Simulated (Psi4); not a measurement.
# UPBE0-1/3/def2-SVP (density fitting, stability analysis check) run of C2H3O+ (SMILES CC#[O+])

Aim: the energy change on altering one bond length of C2H3O+ at UPBE0-1/3/def2-SVP (density fitting, stability analysis check), from 2 runs. 

The calculation is run with Psi4 1.11.

6 further runs of the same task are left out: 2 that didn't finish, 4 set aside as unsound or not needed.

## 1. The structure to begin with

C2H3O+: 6 atoms, total charge +1, spin state singlet. SMILES: `CC#[O+]`. The coordinates come from a PBE0-D4/def2-TZVP relaxation.

Bond lengths: C1–C2 1.418 Å, C2–O3 1.111 Å, C1–H4 1.098 Å, C1–H5 1.098 Å, C1–H6 1.098 Å. Angles: C1–C2–O3 180.0°, C2–C1–H4 108.3°, C2–C1–H5 108.3°, C2–C1–H6 108.3°, H4–C1–H5 110.6°, H4–C1–H6 110.6°, H5–C1–H6 110.6°.

## 2. A stability test at UPBE0-1/3/def2-SVP (density fitting, stability analysis check)

File job.in:

```
memory 1600 mb

molecule m {
  1 1
  C     -0.321600     0.308400    -0.192600
  C      0.617700    -0.592600     0.370000
  O      1.353900    -1.298000     0.810700
  H     -0.073700     0.447100    -1.253200
  H     -1.324100    -0.126000    -0.083500
  H     -0.252100     1.261200     0.348500
}

set globals {
  reference uks
  scf_type mem_df
  stability_analysis check
}

energy_value, wavefunction = energy("pbe0-13/def2-SVP", return_wfn=True)
print_variables()
```

On the command line:

```
psi4 -i job.in -o job.out -n 1
```

job.out:

```text
[...]
  Running in c1 symmetry.
[...]
  Nuclear repulsion =   64.708135160100070
[...]
  Multiplicity = 1
[...]
  Nalpha       = 11
  Nbeta        = 11
[...]
    Number of basis functions: 57
[...]
   @DF-UKS iter   1:  -152.54656934801093   -2.43743e-02   7.88848e-03 DIIS/ADIIS
[...]
   @DF-UKS iter   8:  -152.63444453536948   -2.33166e-09   1.29540e-07 DIIS
[...]
   @S^2 Observed:                1.421085472E-14
[...]
    Orbital Energies [Eh]
    ---------------------
    Alpha Occupied:
       1A    -19.770369     2A    -10.810353     3A    -10.661613
       4A     -1.528159     5A     -1.133398     6A     -0.881695
       7A     -0.826709     8A     -0.826705     9A     -0.816806
      10A     -0.725428    11A     -0.725414
    Alpha Virtual:
      12A     -0.290722    13A     -0.290722    14A     -0.152866
      15A     -0.076289    16A     -0.066047    17A     -0.066032
      18A      0.034159    19A      0.217100    20A      0.217105
      21A      0.267283    22A      0.293455    23A      0.293461
      24A      0.383062    25A      0.438345    26A      0.438367
[...]
  @DF-UKS Final Energy:  -152.63444453536948
   => Energetics <=
    Nuclear Repulsion Energy =             64.7081351601000705
    One-Electron Energy =                -327.5920540513536707
    Two-Electron Energy =                 123.8051359707707206
    DFT Exchange-Correlation Energy =     -13.5556616148866116
    Empirical Dispersion Energy =           0.0000000000000000
    VV10 Nonlocal Energy =                  0.0000000000000000
    Total Energy =                       -152.6344445353694823
[...]
 Multipole Moments:
 ------------------------------------------------------------------------------------
     Multipole            Electronic (a.u.)      Nuclear  (a.u.)        Total (a.u.)
 ------------------------------------------------------------------------------------
 L = 1.  Multiply by 2.5417464519 to convert [e a0] to [Debye]
 Dipole X            :          2.2117684           -3.0822134           -0.8704449
 Dipole Y            :         -2.1213558            2.9556645            0.8343087
 Dipole Z            :          1.3247151           -1.8458973           -0.5211823
 Magnitude           :                                                    1.3135358
[...]
```

It took 14 s on 1 thread of Intel Xeon Platinum 8488C (Sapphire Rapids), shared host; peak memory 0.41 GiB.

## 3. The distorted shape

File calc.dat:

```
memory 1600 MB

molecule molecule1 {
  1 1
  C     -0.495137     0.211306     0.549850
  C      0.444163    -0.689694     1.112450
  O      1.180363    -1.395094     1.553150
  H     -0.073700     0.447100    -1.253200
  H     -1.497637    -0.223094     0.658950
  H     -0.425637     1.164106     1.090950
  symmetry c1
}

set globals {
  reference          uks
  scf_type           mem_df
  stability_analysis check
  guess_mix          true
}

result = energy("pbe0-13/def2-SVP")
```

On the command line:

```
psi4 -n 1 calc.dat calc.out
```

calc.out:

```text
[...]
  Running in c1 symmetry.
[...]
  Nuclear repulsion =   62.791374309529203
[...]
  Multiplicity = 1
[...]
  Nalpha       = 11
  Nbeta        = 11
[...]
    Number of basis functions: 57
[...]
   @DF-UKS iter   1:  -152.40064892662349   -1.04295e-01   8.17046e-03 DIIS/ADIIS
[...]
   @DF-UKS iter  15:  -152.52173105605453   -2.07755e-08   4.13109e-07 DIIS
[...]
   @S^2 Observed:                1.393825677E-08
[...]
    Orbital Energies [Eh]
    ---------------------
    Alpha Occupied:
       1A    -19.750340     2A    -10.791354     3A    -10.681042
       4A     -1.510209     5A     -1.104247     6A     -0.861635
       7A     -0.810567     8A     -0.807369     9A     -0.785160
      10A     -0.712647    11A     -0.616388
    Alpha Virtual:
      12A     -0.344507    13A     -0.274406    14A     -0.210613
      15A     -0.126503    16A     -0.060253    17A     -0.054185
      18A      0.048435    19A      0.220377    20A      0.233651
      21A      0.260442    22A      0.290772    23A      0.307578
      24A      0.382146    25A      0.405340    26A      0.444300
[...]
  @DF-UKS Final Energy:  -152.52173105605453
   => Energetics <=
    Nuclear Repulsion Energy =             62.7913743095292034
    One-Electron Energy =                -324.1571957655959295
    Two-Electron Energy =                 122.2959538501725092
    DFT Exchange-Correlation Energy =     -13.4518634501603120
    Empirical Dispersion Energy =           0.0000000000000000
    VV10 Nonlocal Energy =                  0.0000000000000000
    Total Energy =                       -152.5217310560545343
[...]
 Multipole Moments:
 ------------------------------------------------------------------------------------
     Multipole            Electronic (a.u.)      Nuclear  (a.u.)        Total (a.u.)
 ------------------------------------------------------------------------------------
 L = 1.  Multiply by 2.5417464519 to convert [e a0] to [Debye]
 Dipole X            :          2.0726757           -2.9309813           -0.8583056
 Dipole Y            :         -2.0538017            3.0402789            0.9864772
 Dipole Z            :          1.4528739           -2.4929191           -1.0400452
 Magnitude           :                                                    1.6707842
[...]
```

It took 18 s on 1 thread of Intel Xeon Platinum 8488C (Sapphire Rapids), shared host; peak memory 0.4 GiB.

## 4. What came out

Level: UPBE0-1/3/def2-SVP (density fitting, stability analysis check).

```
                                                         quantity          value
                                        first shape: total energy  -152.63444 Eh
                                         first shape: HOMO energy      -19.74 eV
                                         first shape: LUMO energy       -7.91 eV
                                       first shape: HOMO–LUMO gap       11.83 eV
                                    distorted shape: total energy  -152.52173 Eh
                                     distorted shape: HOMO energy      -16.77 eV
                                     distorted shape: LUMO energy       -9.37 eV
                                   distorted shape: HOMO–LUMO gap        7.40 eV
energy change with the C1–H4 bond stretched from 1.098 to 1.867 Å       3.067 eV
```

With the C1–H4 bond stretched from 1.098 to 1.867 Å the energy rises by 3.07 eV (71 kcal/mol). The first shape isn't relaxed at this level, so the change isn't measured from a minimum.
